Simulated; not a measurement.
Program: an electronic-structure code.

The input (input.yaml):

```yaml
crystal:
  periodic: [false, false, false]
  atoms:
    - { symbol: B, position_ang: [0.05825, 0.334971, 0.38335] }
    - { symbol: C, position_ang: [-0.000194, 0.518341, 1.933329] }
    - { symbol: H, position_ang: [-1.007154, 0.379489, 2.372478] }
    - { symbol: H, position_ang: [0.70582, -0.195872, 2.412237] }
    - { symbol: H, position_ang: [0.383273, 1.525992, 2.206283] }
    - { symbol: H, position_ang: [1.080995, 0.468648, -0.274105] }
    - { symbol: F, position_ang: [-1.043314, 0.020076, -0.310409] }
    - { symbol: H, position_ang: [-0.553754, -2.572427, 0.192059] }
    - { symbol: H, position_ang: [-0.086821, -3.051218, 0.572676] }
basis:
  gaussian: { orbitals: def2-SVP }
hamiltonian:
  xc: pbe
  dispersion: d4
neb:
  order_check: false
  images: 5
  f_tol: 0.05
  max_iterations: 8
  spring: 0.5
  final_atoms:
    - { symbol: B, position_ang: [0.05825, 0.334971, 0.38335] }
    - { symbol: C, position_ang: [-0.000194, 0.518341, 1.933329] }
    - { symbol: H, position_ang: [-1.007154, 0.379489, 2.372478] }
    - { symbol: H, position_ang: [0.70582, -0.195872, 2.412237] }
    - { symbol: H, position_ang: [0.383273, 1.525992, 2.206283] }
    - { symbol: H, position_ang: [1.080995, 0.468648, -0.274105] }
    - { symbol: F, position_ang: [-1.043314, 0.020076, -0.310409] }
    - { symbol: H, position_ang: [-0.553754, -2.572427, 0.192059] }
    - { symbol: H, position_ang: [-0.086821, -3.051218, 0.572676] }
  initial_path: idpp
```

Run as:

```bash
$ dft run input.yaml --threads 1 --pin off --max-ram 2048MiB --backend cpu --events-out ev --progress --plain --runs-dir out
```

Problem. What happens when this is run?

Solution. The program refused the input.

```
Error: invalid value for `neb.final_atoms`: is identical to crystal.atoms — the two endpoints must differ for a path to exist
```

Run time: the PBE-D4/def2-SVP path search behind this (9 atoms in its input) lasted 0.02 s of wall time on one thread of Arm Neoverse V2. The host was shared, and the program was a development build.
